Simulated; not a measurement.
The input (input.yaml):

```yaml
crystal:
  periodic: [false, false, false]
  atoms:
    - { symbol: B, position_ang: [0.0, 0.0, 0.0] }
    - { symbol: "N", position_ang: [0.0, 0.0, 1.9] }
    - { symbol: H, position_ang: [-0.877, -0.2713, 2.43] }
    - { symbol: H, position_ang: [0.877, 0.2713, 2.43] }
    - { symbol: H, position_ang: [1.0305, 0.0, -0.595] }
    - { symbol: H, position_ang: [-1.0305, 0.0, -0.595] }
    - { symbol: P, position_ang: [-0.2764, 2.079, 0.6969] }
    - { symbol: H, position_ang: [-1.5961, 2.5082, 0.396] }
    - { symbol: H, position_ang: [-0.0678, 2.1402, 2.1001] }
    - { symbol: H, position_ang: [-0.1504, 1.1309, 1.7636] }
basis:
  gaussian: { orbitals: def2-SVP }
hamiltonian:
  xc: b3lyp
relax:
  f_tol: 0.15
  max_steps: 25
  restrain:
    - { distance: [0, 6], at: 3.11, k: 30.0 }
    - { distance: [9, 1], at: 2.26, k: 30.0 }
    - { distance: [0, 1], at: 1.55, k: 30.0 }
    - { distance: [9, 6], at: 1.42, k: 30.0 }
output:
  orbitals: {}
```

Command:

```bash
$ dft run input.yaml --threads 1 --pin off --max-ram 2048MiB --backend cpu --events-out ev --progress --plain --runs-dir out
```

Hardware: 1 thread of Arm Neoverse V1, on a shared host.

Task: Roughly how long does this run take, and how much memory?

Result: 46 s, with a peak of 0.15 GiB, for 13 ionic steps.
